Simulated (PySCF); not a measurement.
# Checking a proposed structure

A compound C₄H₄F₂ gives the data below (simulated from a calculation) and was assigned the structure `C#CC(C)(F)F`.

$^{13}$C{$^{1}$H} NMR (computed): δ 124.4 (C, m, 2C), 27.1 (CH2, t, J = 15.8 Hz, 2C).

$^{1}$H NMR (400 MHz, computed): δ 2.36 (m, 4H).

Method: PBE0-D3(BJ)/def2-SVP structure, J couplings at B3LYP/pcJ-1 (spin–dipole term only in couplings to heteroatoms), shielding tensors at KT3/pcSseg-2 (GIAO), in PySCF (isolated molecule, non-relativistic Hamiltonian, one computed conformer, averaged over atoms made equivalent by symmetry, fast rotation or ring inversion).

Referencing at the same level of theory: TMS for $^{1}$H and $^{13}$C.

**Question.** Compare with the shifts computed for the proposed structure, pairing carbons in order of shift.

**Answer.** Structure with atom numbers: `[CH:1]#[C:2][C:3]([CH3:4])([F:5])[F:6]` (H(Xn): hydrogen on atom n).

| atom | computed for proposal | given list | difference |
| --- | --- | --- | --- |
| C3 | 117.6 | 124.4 | -6.8 |
| C2 | 75.3 | 124.4 | -49.1 |
| C1 | 69.1 | 27.1 | +42.0 |
| C4 | 28.5 | 27.1 | +1.4 |

The rms difference is 32.5 ppm and the largest -49.1 ppm at C2 (alkyne carbon). The proposal also would give 4 carbon signals, not 2. The carbon types in order of shift don't match either: C, C, CH, CH3 for the proposal against C, C, CH2, CH2 in the data. The proposal doesn't fit.

**Question.** Which isomer fits?

**Answer.** `FC1=C(F)CC1`.

- Carbon types of the structure: 2 × C, 2 × CH2, which accounts for all hydrogens.
- δC 124.4: fully substituted alkene carbon; an sp2 carbon of a C=C bond.
- δC 27.1: allylic sp3 CH2; a saturated carbon with 2 carbon neighbours and no heteroatom attached.
- δH 2.36: hydrogen on an allylic sp3 CH2; allylic position.

Other isomers checked: FCC1=C(F)C1 (rms 32.6 ppm); FC1=CC[C@H]1F (rms 37.5 ppm).

The shifts were computed for this structure.

Common functionals overestimate the size of one-bond C–F couplings by tens of Hz; these are unscaled. Multiplet labels drop couplings under 1 Hz and merge nearly equal ones. Couplings among chemically equivalent protons are left out too, so labels in AA′BB′ or AA′XX′ sets are apparent multiplicities. Shifts are as computed, not scaled to solution data. Of 1309 compounds with measured shifts, 239 miss one by over three times the rms of a fit or turn the order of signals round; such compounds aren't used in these exercises.

Wall times with 10 atoms in the input: B3LYP/pcJ-1 indirect spin-spin coupling, 53 s; KT3/pcSseg-2 NMR shielding (4 runs), 62 s to 2 min each. They ran on one thread of Arm Neoverse N1 or Intel Xeon at 2.5 GHz. The times give a sense of scale, and aren't a controlled comparison. The hosts were shared with other jobs, which can slow a run.
